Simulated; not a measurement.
## Nudged elastic band run: C2H6NO, charge +1

Input file:

```yaml
crystal:
  periodic: [false, false, false]
  atoms:
    - { symbol: C, position_ang: [0.245614, 1.985772, -0.69252] }
    - { symbol: O, position_ang: [-0.140288, 1.106741, 0.043289] }
    - { symbol: C, position_ang: [0.118745, -1.069093, -0.068286] }
    - { symbol: "N", position_ang: [-0.449212, -1.52753, 0.990359] }
    - { symbol: H, position_ang: [0.013854, 3.048319, -0.468911] }
    - { symbol: H, position_ang: [0.839715, 1.778441, -1.610386] }
    - { symbol: H, position_ang: [-0.436819, -1.05061, -1.007928] }
    - { symbol: H, position_ang: [1.198926, -0.910148, -0.06974] }
    - { symbol: H, position_ang: [0.054359, -1.616707, 1.872218] }
    - { symbol: H, position_ang: [-1.444892, -1.745205, 1.011916] }
total_charge: 1
basis:
  gaussian: { orbitals: def2-SVP }
hamiltonian:
  xc: pbe0
  dispersion: d4
neb:
  order_check: false
  images: 5
  f_tol: 0.05
  max_iterations: 60
  initial_path: idpp
  final_atoms:
    - { symbol: C, position_ang: [0.24650343, 1.98761052, -0.69334525] }
    - { symbol: O, position_ang: [-0.14521608, 1.10746017, 0.03827786] }
    - { symbol: C, position_ang: [0.11665851, -1.07079994, -0.06890934] }
    - { symbol: "N", position_ang: [-0.44796585, -1.52851261, 0.99166459] }
    - { symbol: H, position_ang: [0.01256825, 3.05027094, -0.46984975] }
    - { symbol: H, position_ang: [0.84791844, 1.78174975, -1.60715904] }
    - { symbol: H, position_ang: [-0.44172485, -1.05216191, -1.00662146] }
    - { symbol: H, position_ang: [1.1966792, -0.91056921, -0.07227778] }
    - { symbol: H, position_ang: [-1.4435666, -1.7467883, 1.01615335] }
    - { symbol: H, position_ang: [0.05814755, -1.61827942, 1.8720778] }
```

Run as:

```bash
$ dft run input.yaml --threads 1 --pin off --max-ram 2048MiB --backend cpu --events-out ev --progress --plain --runs-dir out
```

Output, in part (warnings, iteration lines):

```
NEB end point (image 0): max|allowed force component| = 3.861e-3 eV/Å (the criterion of neb.relax_end_points is 1.000e-2)
NEB end point (image 6): max|allowed force component| = 1.508e-2 eV/Å (the criterion of neb.relax_end_points is 1.000e-2)
NEB iter   1: max|band force component| = 4.027e0 eV/Å  barrier→ = 2.6517 eV  barrier← = 2.6516 eV  Δτ_max = 0.2000 Å  (177 SCF iters)
NEB iter   2: max|band force component| = 2.791e0 eV/Å  barrier→ = 2.0406 eV  barrier← = 2.0406 eV  Δτ_max = 0.2000 Å  (154 SCF iters)
NEB iter   3: max|band force component| = 3.156e0 eV/Å  barrier→ = 1.6206 eV  barrier← = 1.6206 eV  Δτ_max = 0.1017 Å  (151 SCF iters)
NEB iter   4: max|band force component| = 1.593e0 eV/Å  barrier→ = 1.4229 eV  barrier← = 1.4229 eV  Δτ_max = 0.1025 Å  (147 SCF iters)
NEB iter   5: max|band force component| = 2.980e0 eV/Å  barrier→ = 1.4441 eV  barrier← = 1.4440 eV  Δτ_max = 0.0502 Å  (154 SCF iters)
NEB iter   6: max|band force component| = 1.781e0 eV/Å  barrier→ = 1.3669 eV  barrier← = 1.3669 eV  Δτ_max = 0.0502 Å  (141 SCF iters)
NEB iter   7: max|band force component| = 3.771e-1 eV/Å  barrier→ = 1.3212 eV  barrier← = 1.3211 eV  CI = image 3  Δτ_max = 0.0441 Å  (139 SCF iters)
NEB iter   8: max|band force component| = 2.897e-1 eV/Å  barrier→ = 1.3170 eV  barrier← = 1.3170 eV  CI = image 3  Δτ_max = 0.0364 Å  (133 SCF iters)
NEB iter   9: max|band force component| = 1.712e-1 eV/Å  barrier→ = 1.3124 eV  barrier← = 1.3124 eV  CI = image 3  Δτ_max = 0.0579 Å  (131 SCF iters)
NEB iter  10: max|band force component| = 9.769e-1 eV/Å  barrier→ = 1.3108 eV  barrier← = 1.3107 eV  CI = image 3  Δτ_max = 0.0291 Å  (134 SCF iters)
NEB iter  11: max|band force component| = 5.285e-1 eV/Å  barrier→ = 1.3073 eV  barrier← = 1.3072 eV  CI = image 3  Δτ_max = 0.0291 Å  (131 SCF iters)
NEB iter  12: max|band force component| = 3.942e-1 eV/Å  barrier→ = 1.2961 eV  barrier← = 1.2960 eV  CI = image 3  Δτ_max = 0.0291 Å  (131 SCF iters)
NEB iter  13: max|band force component| = 4.050e-1 eV/Å  barrier→ = 1.2902 eV  barrier← = 1.2902 eV  CI = image 3  Δτ_max = 0.0291 Å  (130 SCF iters)
NEB iter  14: max|band force component| = 4.191e-1 eV/Å  barrier→ = 1.2808 eV  barrier← = 1.2807 eV  CI = image 3  Δτ_max = 0.0559 Å  (132 SCF iters)
NEB iter  15: max|band force component| = 4.123e-1 eV/Å  barrier→ = 1.2632 eV  barrier← = 1.2632 eV  CI = image 3  Δτ_max = 0.0589 Å  (134 SCF iters)
NEB iter  16: max|band force component| = 3.587e-1 eV/Å  barrier→ = 1.2442 eV  barrier← = 1.2441 eV  CI = image 3  Δτ_max = 0.0637 Å  (133 SCF iters)
NEB iter  17: max|band force component| = 2.509e-1 eV/Å  barrier→ = 1.2260 eV  barrier← = 1.2260 eV  CI = image 3  Δτ_max = 0.1153 Å  (132 SCF iters)
NEB iter  18: max|band force component| = 2.157e0 eV/Å  barrier→ = 1.2251 eV  barrier← = 1.2250 eV  CI = image 3  Δτ_max = 0.0590 Å  (137 SCF iters)
NEB iter  19: max|band force component| = 1.000e0 eV/Å  barrier→ = 1.2250 eV  barrier← = 1.2249 eV  CI = image 3  Δτ_max = 0.1127 Å  (137 SCF iters)
NEB iter  20: max|band force component| = 1.538e0 eV/Å  barrier→ = 1.2238 eV  barrier← = 1.2237 eV  CI = image 3  Δτ_max = 0.0584 Å  (135 SCF iters)
NEB iter  21: max|band force component| = 4.013e-1 eV/Å  barrier→ = 1.2234 eV  barrier← = 1.2233 eV  CI = image 3  Δτ_max = 0.0449 Å  (126 SCF iters)
NEB iter  22: max|band force component| = 1.356e-1 eV/Å  barrier→ = 1.2224 eV  barrier← = 1.2223 eV  CI = image 3  Δτ_max = 0.1127 Å  (130 SCF iters)
NEB iter  23: max|band force component| = 3.268e0 eV/Å  barrier→ = 1.2215 eV  barrier← = 1.2215 eV  CI = image 3  Δτ_max = 0.0589 Å  (133 SCF iters)
NEB iter  24: max|band force component| = 1.076e0 eV/Å  barrier→ = 1.2200 eV  barrier← = 1.2199 eV  CI = image 3  Δτ_max = 0.0889 Å  (133 SCF iters)
NEB iter  25: max|band force component| = 7.150e-1 eV/Å  barrier→ = 1.2179 eV  barrier← = 1.2179 eV  CI = image 3  Δτ_max = 0.1162 Å  (134 SCF iters)
NEB iter  26: max|band force component| = 1.140e0 eV/Å  barrier→ = 1.2156 eV  barrier← = 1.2156 eV  CI = image 3  Δτ_max = 0.0588 Å  (139 SCF iters)
NEB iter  27: max|band force component| = 4.551e-1 eV/Å  barrier→ = 1.2129 eV  barrier← = 1.2129 eV  CI = image 3  Δτ_max = 0.1160 Å  (134 SCF iters)
NEB iter  28: max|band force component| = 4.234e-1 eV/Å  barrier→ = 1.2110 eV  barrier← = 1.2110 eV  CI = image 3  Δτ_max = 0.0347 Å  (133 SCF iters)
NEB iter  29: max|band force component| = 1.483e-1 eV/Å  barrier→ = 1.2094 eV  barrier← = 1.2093 eV  CI = image 3  Δτ_max = 0.0353 Å  (131 SCF iters)
NEB iter  30: max|band force component| = 1.038e-1 eV/Å  barrier→ = 1.2077 eV  barrier← = 1.2076 eV  CI = image 3  Δτ_max = 0.0958 Å  (131 SCF iters)
NEB iter  31: max|band force component| = 4.294e-1 eV/Å  barrier→ = 1.2053 eV  barrier← = 1.2053 eV  CI = image 3  Δτ_max = 0.0486 Å  (134 SCF iters)
NEB iter  32: max|band force component| = 2.157e-1 eV/Å  barrier→ = 1.2021 eV  barrier← = 1.2021 eV  CI = image 3  Δτ_max = 0.0991 Å  (129 SCF iters)
NEB iter  33: max|band force component| = 9.576e-1 eV/Å  barrier→ = 1.1979 eV  barrier← = 1.1979 eV  CI = image 3  Δτ_max = 0.0484 Å  (134 SCF iters)
NEB iter  34: max|band force component| = 3.141e-1 eV/Å  barrier→ = 1.1923 eV  barrier← = 1.1922 eV  CI = image 3  Δτ_max = 0.0975 Å  (133 SCF iters)
NEB iter  35: max|band force component| = 1.515e0 eV/Å  barrier→ = 1.1850 eV  barrier← = 1.1850 eV  CI = image 3  Δτ_max = 0.0484 Å  (145 SCF iters)
NEB iter  36: max|band force component| = 4.647e-1 eV/Å  barrier→ = 1.1786 eV  barrier← = 1.1786 eV  CI = image 3  Δτ_max = 0.0963 Å  (129 SCF iters)
NEB iter  37: max|band force component| = 2.450e-1 eV/Å  barrier→ = 1.1707 eV  barrier← = 1.1706 eV  CI = image 3  Δτ_max = 0.0966 Å  (139 SCF iters)
NEB iter  38: max|band force component| = 4.020e-1 eV/Å  barrier→ = 1.1614 eV  barrier← = 1.1613 eV  CI = image 3  Δτ_max = 0.0484 Å  (141 SCF iters)
NEB iter  39: max|band force component| = 4.264e-1 eV/Å  barrier→ = 1.1545 eV  barrier← = 1.1545 eV  CI = image 3  Δτ_max = 0.0242 Å  (131 SCF iters)
NEB iter  40: max|band force component| = 3.335e-1 eV/Å  barrier→ = 1.1511 eV  barrier← = 1.1511 eV  CI = image 3  Δτ_max = 0.0242 Å  (129 SCF iters)
NEB iter  41: max|band force component| = 4.242e-1 eV/Å  barrier→ = 1.1476 eV  barrier← = 1.1476 eV  CI = image 3  Δτ_max = 0.0121 Å  (130 SCF iters)
NEB iter  42: max|band force component| = 1.669e-1 eV/Å  barrier→ = 1.1459 eV  barrier← = 1.1459 eV  CI = image 3  Δτ_max = 0.0242 Å  (129 SCF iters)
NEB iter  43: max|band force component| = 5.511e-1 eV/Å  barrier→ = 1.1425 eV  barrier← = 1.1424 eV  CI = image 3  Δτ_max = 0.0121 Å  (128 SCF iters)
NEB iter  44: max|band force component| = 2.119e-1 eV/Å  barrier→ = 1.1408 eV  barrier← = 1.1407 eV  CI = image 3  Δτ_max = 0.0242 Å  (130 SCF iters)
NEB iter  45: max|band force component| = 1.683e-1 eV/Å  barrier→ = 1.1374 eV  barrier← = 1.1374 eV  CI = image 3  Δτ_max = 0.0242 Å  (129 SCF iters)
NEB iter  46: max|band force component| = 6.504e-1 eV/Å  barrier→ = 1.1342 eV  barrier← = 1.1342 eV  CI = image 3  Δτ_max = 0.0122 Å  (128 SCF iters)
NEB iter  47: max|band force component| = 1.835e-1 eV/Å  barrier→ = 1.1326 eV  barrier← = 1.1326 eV  CI = image 3  Δτ_max = 0.0242 Å  (129 SCF iters)
NEB iter  48: max|band force component| = 2.339e-1 eV/Å  barrier→ = 1.1296 eV  barrier← = 1.1296 eV  CI = image 3  Δτ_max = 0.0121 Å  (126 SCF iters)
NEB iter  49: max|band force component| = 3.103e-1 eV/Å  barrier→ = 1.1281 eV  barrier← = 1.1280 eV  CI = image 3  Δτ_max = 0.0061 Å  (128 SCF iters)
NEB iter  50: max|band force component| = 3.006e-1 eV/Å  barrier→ = 1.1274 eV  barrier← = 1.1273 eV  CI = image 3  Δτ_max = 0.0030 Å  (127 SCF iters)
NEB iter  51: max|band force component| = 1.321e-1 eV/Å  barrier→ = 1.1270 eV  barrier← = 1.1269 eV  CI = image 3  Δτ_max = 0.0061 Å  (120 SCF iters)
NEB iter  52: max|band force component| = 9.985e-2 eV/Å  barrier→ = 1.1263 eV  barrier← = 1.1262 eV  CI = image 3  Δτ_max = 0.0121 Å  (127 SCF iters)
NEB iter  53: max|band force component| = 9.846e-2 eV/Å  barrier→ = 1.1249 eV  barrier← = 1.1248 eV  CI = image 3  Δτ_max = 0.0121 Å  (127 SCF iters)
NEB iter  54: max|band force component| = 1.951e-1 eV/Å  barrier→ = 1.1235 eV  barrier← = 1.1235 eV  CI = image 3  Δτ_max = 0.0061 Å  (129 SCF iters)
NEB iter  55: max|band force component| = 1.035e-1 eV/Å  barrier→ = 1.1228 eV  barrier← = 1.1228 eV  CI = image 3  Δτ_max = 0.0061 Å  (123 SCF iters)
NEB iter  56: max|band force component| = 1.042e-1 eV/Å  barrier→ = 1.1222 eV  barrier← = 1.1221 eV  CI = image 3  Δτ_max = 0.0030 Å  (126 SCF iters)
NEB iter  57: max|band force component| = 9.408e-2 eV/Å  barrier→ = 1.1218 eV  barrier← = 1.1218 eV  CI = image 3  Δτ_max = 0.0030 Å  (117 SCF iters)
NEB iter  58: max|band force component| = 9.311e-2 eV/Å  barrier→ = 1.1215 eV  barrier← = 1.1215 eV  CI = image 3  Δτ_max = 0.0030 Å  (122 SCF iters)
NEB iter  59: max|band force component| = 1.068e-1 eV/Å  barrier→ = 1.1212 eV  barrier← = 1.1211 eV  CI = image 3  Δτ_max = 0.0015 Å  (119 SCF iters)
NEB iter  60: max|band force component| = 9.184e-2 eV/Å  barrier→ = 1.1210 eV  barrier← = 1.1210 eV  CI = image 3  Δτ_max = 0.0015 Å  (103 SCF iters)
Error: NEB band did not converge after 60 iterations: max|band force component| = 9.18e-2 eV/Å (threshold 5.0e-2); raise `neb.max_iterations` in a new run, which can start from the last band evaluated (`neb.initial_path`, with `crystal.atoms` and `neb.final_atoms` set to its first and last images), …
```

The run ended unconverged. The band didn't meet its force threshold, so its energies are provisional: the largest band force was still 0.09 eV/Å, and over the last iterations the top stayed at 1.12 eV. Limits of this set-up: the dipole of an ion depends on the origin.

Final band (atoms are numbered from 1 in the order of the input):

```
image  path coordinate (Å)  energy (kcal/mol)  dihedral H8–C3–N4–H10 (°)
    0                 0.00                0.0                       -176
    1                 0.96                0.5                       -173
    2                 1.91               11.7                       -139
    3                 2.87               25.9                       -101
    4                 3.90               17.5                        -44
    5                 4.93                0.7                          9
    6                 5.96                0.0                          9
```

Time of the run: 11 min on 1 thread of Arm Neoverse V2, on a shared host, peak memory 0.17 GiB.
